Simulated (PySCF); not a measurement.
Isomers of [C3H4NS]-.

All values: PBE0/pcSseg-1 (PySCF) at PBE0-D3(BJ)/def2-SVP geometries, gas phase, one conformer each.

Task: Rank by HOMO–LUMO gap, highest first.
A. `C[C@@H]([S-])C#N`
B. `[CH2:1]=[N:2]/[CH:3]=[CH:4]\[S-:5]` (charge -1) with C1–N2–C3–C4 180°
C. `[N:1]#[C:2][CH2:3][CH2:4][S-:5]` (charge -1) with C2–C3–C4–S5 180°

Result: A (5.35 eV), C (4.62 eV), B (3.96 eV).

Task: Rank by LUMO energy, lowest first.
A. `[CH2:1]=[N:2]/[CH:3]=[CH:4]\[S-:5]` (charge -1) with C1–N2–C3–C4 180°
B. `C[C@@H]([S-])C#N`
C. `[N:1]#[C:2][CH2:3][CH2:4][S-:5]` (charge -1) with C2–C3–C4–S5 180°

Result: A (3.64 eV), C (4.58 eV), B (5.07 eV).

All values together:

```json
{"SMILES": "C=NC(=C)[S-]", "HOMO (eV)": "-0.18", "LUMO (eV)": "3.69", "lowest IAO charge (e)": "-0.606 (S)", "highest IAO charge (e)": "+0.121 (H)", "lowest Hirshfeld charge (e)": "-0.538 (S)", "highest Hirshfeld charge (e)": "+0.015 (H)"}
{"SMILES": "C[C@@H]([S-])C#N", "HOMO (eV)": "-0.28", "LUMO (eV)": "5.07", "lowest IAO charge (e)": "-0.707 (S)", "highest IAO charge (e)": "+0.155 (C)", "lowest Hirshfeld charge (e)": "-0.611 (S)", "highest Hirshfeld charge (e)": "+0.055 (C)"}
{"SMILES": "N#CCC[S-]", "HOMO (eV)": "-0.04", "LUMO (eV)": "4.58", "lowest IAO charge (e)": "-0.746 (S)", "highest IAO charge (e)": "+0.167 (H)", "lowest Hirshfeld charge (e)": "-0.650 (S)", "highest Hirshfeld charge (e)": "+0.068 (C)"}
{"SMILES": "C=N/C=C\\[S-]", "HOMO (eV)": "-0.32", "LUMO (eV)": "3.64", "lowest IAO charge (e)": "-0.466 (S)", "highest IAO charge (e)": "+0.110 (H)", "lowest Hirshfeld charge (e)": "-0.497 (S)", "highest Hirshfeld charge (e)": "+0.007 (H)"}
```

Conformers: `[CH2:1]=[N:2][C:3](=[CH2:4])[S-:5]` (charge -1) with C1–N2–C3–C4 180°; `[N:1]#[C:2][CH2:3][CH2:4][S-:5]` (charge -1) with C2–C3–C4–S5 180°; `[CH2:1]=[N:2]/[CH:3]=[CH:4]\[S-:5]` (charge -1) with C1–N2–C3–C4 180°.

Cost: 4 timed runs behind this (PBE0/pcSseg-1 NMR shielding; inputs of 9 atoms) needed 5.8 to 14 s of wall time each, on one thread (processor not recorded).
